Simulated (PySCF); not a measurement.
Fill in the blanks.

C5H8.
Atom-mapped SMILES: `[CH2:1]=[CH:2]/[CH:3]=[CH:4]/[CH3:5]` (hydrogens: H6, H7 on C1; H8 on C2; H9 on C3; H10 on C4; H11, H12, H13 on C5)

Conformer (atom-mapped SMILES and torsion angles): `[CH2:1]=[CH:2]/[CH:3]=[CH:4]/[CH3:5]`: C1–C2–C3–C4 180°.

```json
{"property": "point group of the GFN2-xTB geometry", "level": "GFN2-xTB", "value": "?"}
{"property": "rotational constants A, B, C of the GFN2-xTB geometry", "level": "GFN2-xTB", "value": "?"}
{"property": "dipole moment", "level": "PBE0/pcSseg-1", "value": "0.67 D"}
{"property": "HOMO energy", "level": "PBE0/pcSseg-1", "value": "?"}
{"property": "LUMO energy", "level": "PBE0/pcSseg-1", "value": "?"}
{"property": "13C chemical shifts (computed TMS as zero) by class", "level": "GIAO PBE0/pcSseg-1", "value": "?"}
{"property": "1H chemical shifts (computed TMS as zero) by class", "level": "GIAO PBE0/pcSseg-1", "value": "?"}
{"property": "largest of the computed one-bond spin–spin couplings (means over like bonds)", "level": "B3LYP/pcJ-1, spin–dipole term left out", "value": "13C–1H +165.4 (C1–H6), 13C–1H +161.5 (C1–H7), 13C–1H +157.4 (C4–H10), 13C–1H +157.1 (C2–H8), 13C–1H +157.0 (C3–H9), 13C–1H +132.3 (C5–H11 and 2 like it), 13C–13C +79.0 (C3–C4), 13C–13C +77.6 (C1–C2) Hz"}
```

The electronic properties come from PySCF, for the isolated species, density fitting. NMR classes are plain means over equivalent atoms (diastereotopic ones count apart unless rotation or inversion swaps them), as if these changed places fast; in this geometry the members of some classes differ.

**Question.** Give the rotational constants A, B, C of the GFN2-xTB geometry.

**Answer.** 28.811, 2.194, 2.065 GHz.

**Question.** What is the point group of the GFN2-xTB geometry?

**Answer.** Cs.

**Question.** What are the 1H chemical shifts (computed TMS as zero) by class?

**Answer.** 6.53 (H8), 6.35 (H9), 5.97 (H10), 5.36 (H7), 5.24 (H6), 1.95 (H11/H12/H13) ppm.

**Question.** What is the LUMO energy?

**Answer.** -0.54 eV.

**Question.** What are the 13C chemical shifts (computed TMS as zero) by class?

**Answer.** 145.7 (C2), 140.3 (C3), 139.2 (C4), 121.4 (C1), 22.5 (C5) ppm.

**Question.** What is the HOMO energy?

**Answer.** -6.48 eV.

With B = h/(8π²I), that is 505.379 GHz u Å² over I, the principal moments of inertia are 17.5, 230.3 and 244.7 u Å² (most abundant isotopes); the inertial defect Ic − Ia − Ib is -3.1 u Å² (zero for a rigid planar frame, negative otherwise). The dipole equals about 2.2 × 10⁻³⁰ C·m (1 D = 3.33564 × 10⁻³⁰ C·m). A dipole of 0.67 D is allowed in Cs, and pure rotational transitions are dipole-allowed. The rotational constants make it an asymmetric top with κ = (2B − A − C)/(A − C) = -0.99, nearer the prolate limit (−1).

One conformer stands for the species.

Wall time of the runs with 13 atoms in the input: PBE0/pcSseg-1 NMR shielding, 10 s; B3LYP/pcJ-1 indirect spin-spin coupling, 22 s. They ran on one thread (processor not recorded). Each time covers all that its run computed.
